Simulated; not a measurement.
Born–Oppenheimer molecular dynamics of CHBCl (4 atoms, charge 0, multiplicity 2). It starts from a relaxed structure.

Theory: UKS PBE-D4/def2-SVP.

```
ensemble        : NVT, Nosé–Hoover chain
time step       : 0.25 fs
steps asked     : 45
set temperature : 500 K
thermostat      : time constant 20 fs, chain length 5
seed            : 853070
```

First frame:

```xyz
4
Properties=species:S:1:pos:R:3
C -0.473 0.554 -0.413
B 0.300 -0.351 0.261
Cl 1.262 -1.475 1.099
H -1.088 1.272 -0.948
```

What does the run give?

The run went to its last step.

```yaml
steps_done: 45
time_covered: 11.25 fs
mean_temperature_over_the_second_half: 224 K
spread_of_the_potential_energy_over_the_second_half: 2.6 meV per atom
mean_potential_energy_of_the_second_half_above_the_start: 18.6 meV per atom
```

The conserved energy stayed within 0.041 meV per atom of its start (net change 0.021 meV per atom), so the integration is sound. The mean temperature of the second half is 55 % below the set value. A run of 0.011 ps of so small a system gives no equilibrium averages.

What happens to the structure?

The same pairs are bonded in the first frame and the last. Pairs count as bonded within 1.25 times the sum of covalent radii (0.12 Å more for H–H). The details hang on the random start.

How do temperature and energy run in time?


```json
{"time (fs)": "0.0", "T (K)": "500", "potential energy less start (eV)": "0.000", "conserved less start (meV/atom)": "0.00"}
{"time (fs)": "0.5", "T (K)": "489", "potential energy less start (eV)": "0.003", "conserved less start (meV/atom)": "0.00"}
{"time (fs)": "1.0", "T (K)": "460", "potential energy less start (eV)": "0.010", "conserved less start (meV/atom)": "0.01"}
{"time (fs)": "1.5", "T (K)": "422", "potential energy less start (eV)": "0.020", "conserved less start (meV/atom)": "0.03"}
{"time (fs)": "2.0", "T (K)": "388", "potential energy less start (eV)": "0.029", "conserved less start (meV/atom)": "0.04"}
{"time (fs)": "2.5", "T (K)": "369", "potential energy less start (eV)": "0.034", "conserved less start (meV/atom)": "0.04"}
{"time (fs)": "3.0", "T (K)": "367", "potential energy less start (eV)": "0.035", "conserved less start (meV/atom)": "0.03"}
{"time (fs)": "3.5", "T (K)": "377", "potential energy less start (eV)": "0.032", "conserved less start (meV/atom)": "0.02"}
{"time (fs)": "4.0", "T (K)": "388", "potential energy less start (eV)": "0.029", "conserved less start (meV/atom)": "0.01"}
{"time (fs)": "4.5", "T (K)": "390", "potential energy less start (eV)": "0.029", "conserved less start (meV/atom)": "0.00"}
{"time (fs)": "5.0", "T (K)": "374", "potential energy less start (eV)": "0.033", "conserved less start (meV/atom)": "0.01"}
{"time (fs)": "5.5", "T (K)": "343", "potential energy less start (eV)": "0.042", "conserved less start (meV/atom)": "0.01"}
{"time (fs)": "6.0", "T (K)": "301", "potential energy less start (eV)": "0.053", "conserved less start (meV/atom)": "0.02"}
{"time (fs)": "6.5", "T (K)": "258", "potential energy less start (eV)": "0.064", "conserved less start (meV/atom)": "0.03"}
{"time (fs)": "7.0", "T (K)": "223", "potential energy less start (eV)": "0.074", "conserved less start (meV/atom)": "0.04"}
{"time (fs)": "7.5", "T (K)": "202", "potential energy less start (eV)": "0.079", "conserved less start (meV/atom)": "0.04"}
{"time (fs)": "8.0", "T (K)": "196", "potential energy less start (eV)": "0.081", "conserved less start (meV/atom)": "0.04"}
{"time (fs)": "8.5", "T (K)": "204", "potential energy less start (eV)": "0.079", "conserved less start (meV/atom)": "0.03"}
{"time (fs)": "9.0", "T (K)": "219", "potential energy less start (eV)": "0.076", "conserved less start (meV/atom)": "0.02"}
{"time (fs)": "9.5", "T (K)": "231", "potential energy less start (eV)": "0.073", "conserved less start (meV/atom)": "0.01"}
{"time (fs)": "10.0", "T (K)": "231", "potential energy less start (eV)": "0.074", "conserved less start (meV/atom)": "0.01"}
{"time (fs)": "10.5", "T (K)": "213", "potential energy less start (eV)": "0.079", "conserved less start (meV/atom)": "0.01"}
{"time (fs)": "11.0", "T (K)": "180", "potential energy less start (eV)": "0.088", "conserved less start (meV/atom)": "0.01"}
```

Run time: 8.1 min on 1 thread of Arm Neoverse V1, with other jobs on the host, peak memory 0.11 GiB.
